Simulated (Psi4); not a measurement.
# Si2NH6 (SMILES [SiH2]N[SiH3]), step by step

We compute a structure relaxation (doublet Si2NH6, UCAM-B3LYP/def2-SVPD), then the energy (singlet [Si2NH6]+, CAM-B3LYP/def2-SVPD), then a structure relaxation (singlet [Si2NH6]+, CAM-B3LYP/def2-SVPD), then a single-point energy (singlet [Si2NH6]−, CAM-B3LYP/def2-SVPD), then a structure relaxation (singlet [Si2NH6]−, CAM-B3LYP/def2-SVPD) of H6NSi2. 

Program for the calculation: Psi4 1.11.

### Step 1. The system as given

Si2NH6: 9 atoms, total charge 0, spin state doublet. As SMILES, `[SiH2]N[SiH3]`. The coordinates come from a PBE0-D4/def2-TZVP relaxation. This is one conformer, not always the lowest. The run starts from this shape.

Bond lengths: Si1–N2 1.730 Å, N2–Si3 1.731 Å, Si1–H4 1.491 Å, Si1–H5 1.494 Å, N2–H6 1.011 Å, Si3–H7 1.488 Å, Si3–H8 1.483 Å, Si3–H9 1.488 Å. Some angles: Si1–N2–Si3 128.1°, Si1–N2–H6 115.1°, Si3–N2–H6 116.2°, N2–Si1–H4 107.7°, N2–Si1–H5 108.7°, N2–Si3–H7 111.1°, N2–Si3–H8 107.0°, N2–Si3–H9 112.0°, H4–Si1–H5 110.7°, H7–Si3–H8 109.8°.

### Step 2. A geometry optimisation at UCAM-B3LYP/def2-SVPD (density fitting) (run 1)

The input, calc.py:

```python
import psi4

psi4.set_memory('1600 MB')
psi4.set_num_threads(1)
psi4.set_output_file('output.dat', False)

geom = psi4.geometry("""
0 2
Si    -2.26937210     1.74856358    -1.79221626
N      0.37208707     1.18259061     0.04762110
Si     1.15594547    -1.55052029     1.66333693
H     -3.05474228    -0.70297812    -2.93757926
H     -1.59285015     3.61580197    -3.80005026
H      1.44393973     2.71988281     0.41989714
H      3.74657101    -2.41223540     0.99286211
H     -0.71469442    -3.50241840     0.92313121
H      1.08016745    -1.18618109     4.45106091
units au
symmetry c1
""")

options = {'basis': 'def2-SVPD', 'reference': 'uks'}
psi4.set_options(options)

energy_value, wavefunction = psi4.optimize("cam-b3lyp", molecule=geom, return_wfn=True)
print(f'cam-b3lyp energy: {energy_value:.10f} Eh')
print(geom.to_string(dtype='xyz', units='Angstrom'))
for k, v in sorted(psi4.core.scalar_variables().items()):
    print(f'{k:45s} {v:18.10f}')
```

Launch:

```sh
$ python calc.py
```

output.dat:

```text
Psi4 1.11 release

gradient() will perform analytic gradient computation.

   => Loading Basis Set <=

    Name: DEF2-SVPD
    Role: ORBITAL
    Keyword: BASIS

         ---------------------------------------------------------
                                   SCF
                              UKS Reference
                        1 Threads,   1525 MiB Core
         ---------------------------------------------------------

  ==> Geometry <==

    Molecular point group: c1
    Full point group: C1

    Geometry (in Bohr), charge = 0, multiplicity = 2:

       Center              X                  Y                   Z               Mass
    ------------   -----------------  -----------------  -----------------  -----------------
         SI          -1.940120572049     1.477249394928    -1.754203752368    27.976926534650
         N            0.701338597951     0.911276424928     0.085633607632    14.003074004430
         SI           1.485196997951    -1.821834475072     1.701349437632    27.976926534650
[... 5 lines of this table left out ...]
         H            1.409418977951    -1.457495275072     4.489073417632     1.007825032230

  Running in c1 symmetry.

  Rotational constants: A =      0.92088  B =      0.10501  C =      0.09845 [cm^-1]
  Rotational constants: A =  27607.23638  B =   3148.02463  C =   2951.52028 [MHz]
  Nuclear repulsion =  147.533691585617134

  Charge       = 0
  Multiplicity = 2
  Electrons    = 41
  Nalpha       = 21
  Nbeta        = 20

  ==> Algorithm <==

  SCF Algorithm Type is DF.
  DIIS enabled.
  MOM disabled.
  Fractional occupation disabled.
  Guess Type is SAD.
  Energy threshold   = 1.00e-08
  Density threshold  = 1.00e-08
  Integral threshold = 1.00e-12

  ==> Primary Basis <==

  Basis Set: DEF2-SVPD
    Blend: DEF2-SVPD
    Number of shells: 52
    Number of basis functions: 116
    Number of Cartesian functions: 122
    Spherical Harmonics?: true
    Max angular momentum: 2

  ==> DFT Potential <==

   => LibXC <=

    Version 7.1.2

   => Composite Functional: CAM-B3LYP <=

    CAM-B3LYP Hyb-GGA Exchange-Correlation Functional

    Deriv               =              1
    GGA                 =           TRUE
    Meta                =          FALSE

    Exchange Hybrid     =           TRUE
    MP2 Hybrid          =          FALSE

   => Exchange Functionals <=

    0.3500         Becke 88 [omega = 0.3300]
    0.4600   Short-range recipe for B88 functional - erf [omega = 0.3300]

   => Exact (HF) Exchange <=

    0.4600            HF,LR [omega = 0.3300]
    0.1900               HF

   => Correlation Functionals <=

    0.1900   Vosko, Wilk & Nusair (VWN5)
    0.8100   Lee, Yang & Parr

   => LibXC Density Thresholds  <==

    XC_HYB_GGA_XC_CAM_B3LYP:  1.00E-14

   => Molecular Quadrature <=

    Radial Scheme          =       TREUTLER
    Pruning Scheme         =           NONE
    Nuclear Scheme         =       TREUTLER

    Blocking Scheme        =         OCTREE
    BS radius alpha        =              1
    Pruning alpha          =              1
    Radial Points          =             75
    Spherical Points       =            302
    Total Points           =         195272
    Total Blocks           =           1507
    Max Points             =            256
    Max Functions          =            115
    Weights Tolerance      =       1.00E-15

   => Loading Basis Set <=

    Name: (DEF2-SVPD AUX)
    Role: JKFIT
    Keyword: DF_BASIS_SCF

  ==> Integral Setup <==

  DFHelper Memory: AOs need 0.135 GiB; user supplied 0.544 GiB.
  SCF_SUBTYPE=INCORE selected. In-core MEM_DF algorithm will be used.
  Using in-core AOs.

  ==> MemDFJK: Density-Fitted J/K Matrices <==

    J tasked:                   Yes
    K tasked:                   Yes
    wK tasked:                  Yes
    Omega:                3.300E-01
    Memory [MiB]:               557
    Algorithm:                 Core
    Schwarz Cutoff:           1E-12
    Mask sparsity (%):       1.1742
    Fitting Condition:        1E-10

   => Auxiliary Basis Set <=

  Basis Set: (DEF2-SVPD AUX)
    Blend: DEF2-UNIVERSAL-JKFIT
    Number of shells: 137
    Number of basis functions: 441
    Number of Cartesian functions: 523
    Spherical Harmonics?: true
    Max angular momentum: 4

  Cached 100.0% of DFT collocation blocks in 0.574 [GiB].

  Minimum eigenvalue in the overlap matrix is 2.4871097206E-04.
  Reciprocal condition number of the overlap matrix is 2.9654067712E-05.
    Using symmetric orthogonalization.

  ==> Pre-Iterations <==

  SCF Guess: Superposition of Atomic Densities via on-the-fly atomic UHF (no occupation information).

   -------------------------
    Irrep   Nso     Nmo
   -------------------------
     A        116     116
   -------------------------
    Total     116     116
   -------------------------

  ==> Iterations <==

                           Total Energy        Delta E     RMS |[F,P]|

[... 2 lines left out ...]
   @DF-UKS iter   2:  -636.75354622071598    1.55087e-01   7.19524e-03 DIIS/ADIIS
[... 3 lines left out ...]
   @DF-UKS iter   6:  -637.09027108655403   -1.21351e-05   6.75518e-06 DIIS
[... 3 lines left out ...]
   @DF-UKS iter  10:  -637.09027304866834   -1.85435e-09   7.67558e-08 DIIS
[... 11 lines left out ...]
   @Spin Contamination Metric:   2.440951401E-03
[... 3 lines left out ...]
   @S   Observed:                5.000000000E-01
[... 52 lines left out ...]
    One-Electron Energy =               -1173.2530708359822711
[... 3 lines left out ...]
    VV10 Nonlocal Energy =                  0.0000000000000000
[... 26 lines left out ...]
 Dipole Z            :          0.0225427            0.1368717            0.1594144
[... 129 lines left out ...]
	   Step    Total Energy     Delta E     Max Force     RMS Force      Max Disp      RMS Disp   ~
[... 142 lines left out ...]
   @DF-UKS iter   0:  -637.07109572236436   -6.37071e+02   4.22928e-04
[... 3 lines left out ...]
   @DF-UKS iter   4:  -637.09066802746224   -1.01365e-06   2.95545e-06 DIIS
[... 3 lines left out ...]
   @DF-UKS iter   8:  -637.09066813572281   -2.30557e-10   2.21200e-08 DIIS
[... 11 lines left out ...]
   @S^2 Expected:                7.500000000E-01
[... 4 lines left out ...]
    Final Occupation by Irrep:
[... 12 lines left out ...]
    Two-Electron Energy =                 425.7337050835716923
[... 3 lines left out ...]
    Total Energy =                       -637.0906681357347452
[... 68 lines left out ...]
    Weights Tolerance      =       1.00E-15
[... 56 lines left out ...]
	  Convergence Criteria     1.00e-06 *    3.00e-04 *             o    1.20e-03 *             o
[... 104 lines left out ...]
   @DF-UKS iter   1:  -637.09067604551626   -1.13913e-03   1.98457e-05 DIIS
[... 3 lines left out ...]
   @DF-UKS iter   5:  -637.09067980955172   -2.99838e-08   2.83727e-07 DIIS
[... 3 lines left out ...]
  Energy and wave function converged.
[... 11 lines left out ...]
   @S   Expected:                5.000000000E-01
[... 13 lines left out ...]
    Nuclear Repulsion Energy =            146.2105658064486704
[... 3 lines left out ...]
    Empirical Dispersion Energy =           0.0000000000000000
[... 26 lines left out ...]
 Dipole Y            :          1.7242835           -1.5349750            0.1893085
[... 93 lines left out ...]
	Measures of convergence in internal coordinates in au.
[... 96 lines left out ...]
                           Total Energy        Delta E     RMS |[F,P]|
[... 4 lines left out ...]
   @DF-UKS iter   3:  -637.09068170862486   -1.63973e-07   1.34988e-06 DIIS
[... 3 lines left out ...]
   @DF-UKS iter   7:  -637.09068173411652   -4.64979e-11   8.21979e-09 DIIS
[... 11 lines left out ...]
   @S^2 Observed:                7.525104391E-01
[... 10 lines left out ...]
  @DF-UKS Final Energy:  -637.09068173411652
[... 6 lines left out ...]
    DFT Exchange-Correlation Energy =     -38.2966838484754888
[... 26 lines left out ...]
 Dipole X            :         -1.1676411            1.4686164            0.3009753
[... 92 lines left out ...]
	                                 ==> Convergence Check <==
[... 78 lines left out ...]
    Weights Tolerance      =       1.00E-15
[... 23 lines left out ...]
   @DF-UKS iter   2:  -637.09068254738156   -4.05765e-07   5.78109e-06 DIIS
[... 3 lines left out ...]
   @DF-UKS iter   6:  -637.09068281432519   -6.81325e-10   3.41380e-08 DIIS
[... 11 lines left out ...]
   @S^2 Expected:                7.500000000E-01
[... 4 lines left out ...]
    Final Occupation by Irrep:
[... 12 lines left out ...]
    Two-Electron Energy =                 425.6033731092940116
[... 3 lines left out ...]
    Total Energy =                       -637.0906828143664598
[... 68 lines left out ...]
    Weights Tolerance      =       1.00E-15
[... 56 lines left out ...]
	  Convergence Criteria     1.00e-06 *    3.00e-04 *             o    1.20e-03 *             o
[... 92 lines left out ...]
   @DF-UKS iter   1:  -637.09068292654047   -1.85088e-04   3.14051e-06 DIIS
[... 3 lines left out ...]
   @DF-UKS iter   5:  -637.09068312587965   -2.98689e-09   7.03047e-08 DIIS
[... 11 lines left out ...]
   @Spin Contamination Metric:   2.508964479E-03
[... 3 lines left out ...]
   @S   Observed:                5.000000000E-01
[... 40 lines left out ...]
    Final Occupation by Irrep:
              A
    DOCC [    20 ]
    SOCC [     1 ]
    NA   [    21 ]
    NB   [    20 ]

  @DF-UKS Final Energy:  -637.09068312610043

   => Energetics <=

    Nuclear Repulsion Energy =            146.1816087208047463
    One-Electron Energy =               -1170.5753195584011337
    Two-Electron Energy =                 425.5997585865193287
    DFT Exchange-Correlation Energy =     -38.2967308750233357
    Empirical Dispersion Energy =           0.0000000000000000
    VV10 Nonlocal Energy =                  0.0000000000000000
    Total Energy =                       -637.0906831261004299

  UHF NO Occupations:
  HONO-2 :   19  A 1.9997936
  HONO-1 :   20  A 1.9990678
  HONO-0 :   21  A 1.0000000
  LUNO+0 :   22  A 0.0009322
  LUNO+1 :   23  A 0.0002064
  LUNO+2 :   24  A 0.0000742
  LUNO+3 :   25  A 0.0000200

Computation Completed

Properties will be evaluated at   0.000000,   0.000000,   0.000000 [a0]

Properties computed using the SCF density matrix

 Multipole Moments:

 ------------------------------------------------------------------------------------
     Multipole            Electronic (a.u.)      Nuclear  (a.u.)        Total (a.u.)
 ------------------------------------------------------------------------------------

 L = 1.  Multiply by 2.5417464519 to convert [e a0] to [Debye]
 Dipole X            :         -1.1731803            1.4764972            0.3033170
 Dipole Y            :          1.7071331           -1.5208405            0.1862926
 Dipole Z            :          0.0177508            0.1352775            0.1530284
 Magnitude           :                                                    0.3874581

 ------------------------------------------------------------------------------------

	total time  =         12 seconds =       0.20 minutes

         ------------------------------------------------------------
                                   SCF GRAD
         ------------------------------------------------------------

  ==> Geometry <==

    Molecular point group: c1
    Full point group: C1

    Geometry (in Bohr), charge = 0, multiplicity = 2:

       Center              X                  Y                   Z               Mass
    ------------   -----------------  -----------------  -----------------  -----------------
         SI          -1.961525344264     1.496783686105    -1.785383066193    27.976926534650
         N            0.691014228764     0.910817682919     0.090968768110    14.003074004430
         SI           1.507984302732    -1.842623610385     1.729971409784    27.976926534650
[... 5 lines of this table left out ...]
         H            1.446916329794    -1.451922257953     4.516091507895     1.007825032230

  Nuclear repulsion =  146.181608720804746

   => Molecular Quadrature <=

    Radial Scheme          =       TREUTLER
    Pruning Scheme         =           NONE
    Nuclear Scheme         =       TREUTLER

    Blocking Scheme        =         OCTREE
    BS radius alpha        =              1
    Pruning alpha          =              1
    Radial Points          =             75
    Spherical Points       =            302
    Total Points           =         195326
    Total Blocks           =           1513
    Max Points             =            256
    Max Functions          =            115
    Weights Tolerance      =       1.00E-15

  -Total Gradient:
     Atom            X                  Y                   Z
    ------   -----------------  -----------------  -----------------
       1        0.000061230490     0.000013703329    -0.000002048087
       2       -0.000077039374     0.000017874776    -0.000017270132
       3        0.000035563605    -0.000039729723     0.000035298474
[... 5 lines of this table left out ...]
       9       -0.000004212144     0.000007335853     0.000005842802

	total time  =          6 seconds =       0.10 minutes

    			-----------------------------------------

    			 OPTKING 3.0: for geometry optimizations

    			        with contributions from

    			-----------------------------------------

	                            ===> Fragment 1 <==

	 Z (Atomic Numbers)          Masses                          Geom
	      14.000000            27.976927         -1.96152534  1.49678369 -1.78538307
	       7.000000            14.003074          0.69101423  0.91081768  0.09096877
	      14.000000            27.976927          1.50798430 -1.84262361  1.72997141
[... 5 lines of this table left out ...]
	       1.000000             1.007825          1.44691633 -1.45192226  4.51609151

	 - Coordinate -           - BOHR/RAD -       - ANG/DEG -
	 R(1,2)           =         3.301518           1.747088
	 R(1,4)           =         2.821064           1.492843
	 R(1,5)           =         2.826151           1.495535
[... 26 lines of this table left out ...]
	 D(6,2,3,9)       =         1.021746          58.541707

	        --- Internal Coordinate Step in ANG or DEG, aJ/ANG or AJ/DEG ---
	-------------------------------------------------------------------------------
	           Coordinate      Previous         Force          Change          New
	           ----------      --------        ------          ------        ------
	               R(1,2)       1.74709        0.00034        0.00006       1.74714
	               R(1,4)       1.49284       -0.00002        0.00001       1.49286
	               R(1,5)       1.49553       -0.00005       -0.00004       1.49550
[... 26 lines of this table left out ...]
	           D(6,2,3,9)      58.54171        0.00000        0.08387      58.62558
	-------------------------------------------------------------------------------

	                                 ==> Convergence Check <==

	Measures of convergence in internal coordinates in au.

	Criteria marked as inactive (o), active & met (*), and active & unmet ( ).

	----------------------------------------------------------------------------------------------
	   Step    Total Energy     Delta E     Max Force     RMS Force      Max Disp      RMS Disp
	----------------------------------------------------------------------------------------------
	  Convergence Criteria     1.00e-06 *    3.00e-04 *             o    1.20e-03 *             o
	----------------------------------------------------------------------------------------------
	     6    -637.09068313   -3.12e-07 *    4.20e-05 *    1.77e-05 o    3.91e-03      1.40e-03 o  ~
	----------------------------------------------------------------------------------------------

Next Geometry in Ang
	Fragment 1 (Ang)

	   Si  -1.0385043012   0.7914915747  -0.9445151722
	    N   0.3657933168   0.4814433790   0.0476205704
	   Si   0.7980094463  -0.9749955811   0.9158177602
[... 5 lines of this table left out ...]
	    H   0.7657003849  -0.7677566697   2.3901288247

    Final optimized geometry and variables:
    Molecular point group: c1
    Full point group: C1

    Geometry (in Bohr), charge = 0, multiplicity = 2:

    SI          -1.961525344264     1.496783686105    -1.785383066193
    N            0.691014228764     0.910817682919     0.090968768110
    SI           1.507984302732    -1.842623610385     1.729971409784
[... 5 lines of this table left out ...]
    H            1.446916329794    -1.451922257953     4.516091507895

[set-up sections that repeat, and orbital energies of the middle runs, are left out above]
```

The script printed:

```text
Optimizer: Optimization complete!
cam-b3lyp energy: -637.0906831261 Eh
9
0 2 H6NSi2
Si                   -1.037994510336     0.792063815989    -0.944784030945
N                     0.365668982110     0.481983960876     0.048138598966
Si                    0.797990927054    -0.975074422458     0.915461445168
H                    -1.446357513969    -0.499838662486    -1.571527691887
H                    -0.666261283918     1.794981231136    -1.990056836210
H                     0.947892254187     1.294527062167     0.229284054397
H                     2.170342411325    -1.421170072269     0.550151489980
H                    -0.189595037171    -2.016708743211     0.537468079706
H                     0.765675147473    -0.768324170573     2.389812707278

CURRENT ENERGY                                   -637.0906831261
CURRENT REFERENCE ENERGY                         -637.0906831261
DD SOLVATION ENERGY                                 0.0000000000
DFT FUNCTIONAL TOTAL ENERGY                      -637.0906831261
DFT TOTAL ENERGY                                 -637.0906831261
DFT VV10 ENERGY                                     0.0000000000
DFT XC ENERGY                                     -38.2967308750
GRID ELECTRONS ALPHA                               20.9999807964
GRID ELECTRONS BETA                                19.9999883657
GRID ELECTRONS TOTAL                               40.9999691621
NUCLEAR REPULSION ENERGY                          146.1816087208
ONE-ELECTRON ENERGY                             -1170.5753195584
OPTIMIZATION ITERATIONS                             6.0000000000
PCM POLARIZATION ENERGY                             0.0000000000
PE ENERGY                                           0.0000000000
SCF ITERATION ENERGY                             -637.0906831261
SCF ITERATIONS                                      7.0000000000
SCF TOTAL ENERGY                                 -637.0906831261
TWO-ELECTRON ENERGY                               425.5997585865
XC GRID RADIAL POINTS                              75.0000000000
XC GRID SPHERICAL POINTS                          302.0000000000
XC GRID TOTAL POINTS                           195326.0000000000
```

Wall time 2.1 min (1 thread of Intel Xeon Platinum 8259CL at 2.50GHz (Skylake/Cascade Lake), shared host); peak memory 1 GiB.

Step by step:

```csv
step,energy from the first frame kept (eV),largest force (eV/Å)
0,0.0000,0.5213
1,-0.0108,0.0854
2,-0.0111,0.0131
3,-0.0111,0.0130
4,-0.0112,0.0068
5,-0.0112,0.0042
```

After the run. Bond lengths: Si1–N2 1.747 Å, N2–Si3 1.750 Å, Si1–H4 1.493 Å, Si1–H5 1.496 Å, N2–H6 1.016 Å, Si3–H7 1.489 Å, Si3–H8 1.484 Å, Si3–H9 1.489 Å. Some angles: Si1–N2–Si3 128.9°, Si1–N2–H6 114.8°, Si3–N2–H6 115.8°, N2–Si1–H4 107.7°, N2–Si1–H5 108.5°, N2–Si3–H7 110.8°, N2–Si3–H8 107.1°, N2–Si3–H9 111.7°, H4–Si1–H5 110.8°, H7–Si3–H8 109.9°.

### Step 3. The singlet cation: the energy at CAM-B3LYP/def2-SVPD (density fitting) (run 2)

The input, job.inp:

```
memory 1.6 GB

molecule {
  1 1
  Si
  N 1 1.747088
  Si 2 1.749906 1 128.89977
  H 1 1.492843 2 107.74526 3 -30.85691
  H 1 1.495535 4 110.78748 2 118.4882
  H 2 1.015886 1 114.82472 4 157.02617
  H 3 1.488556 2 110.8341 6 -61.6041
  H 3 1.48432 7 109.91364 2 118.17181
  H 3 1.489128 8 109.58004 7 -118.20973
  symmetry c1
}


energy('cam-b3lyp/def2-SVPD')
```

Launch:

```sh
$ psi4 -n 1 job.inp job.out
```

job.out (excerpt; [...] marks lines left out):

```text
[...]
  Running in c1 symmetry.
[...]
  Nuclear repulsion =  146.181599111065225
[...]
  Multiplicity = 1
[...]
  Nalpha       = 20
  Nbeta        = 20
[...]
    Number of basis functions: 116
[...]
   @DF-RKS iter   1:  -636.63328588103252   -1.86923e-01   5.09621e-03 DIIS/ADIIS
[...]
   @DF-RKS iter   8:  -636.80792189985368   -3.82314e-08   5.37765e-07 DIIS
[...]
  @DF-RKS Final Energy:  -636.80792189985368
   => Energetics <=
    Nuclear Repulsion Energy =            146.1815991110652249
    One-Electron Energy =               -1161.5501670977614594
    Two-Electron Energy =                 416.6735207891337609
    DFT Exchange-Correlation Energy =     -38.1128747022912364
    Empirical Dispersion Energy =           0.0000000000000000
    VV10 Nonlocal Energy =                  0.0000000000000000
    Total Energy =                       -636.8079218998536817
[...]
```

Wall time 12 s (1 thread of Intel Xeon Platinum 8259CL at 2.50GHz (Skylake/Cascade Lake), shared host); peak memory 0.94 GiB.

(Continued in part 2 of 3.)
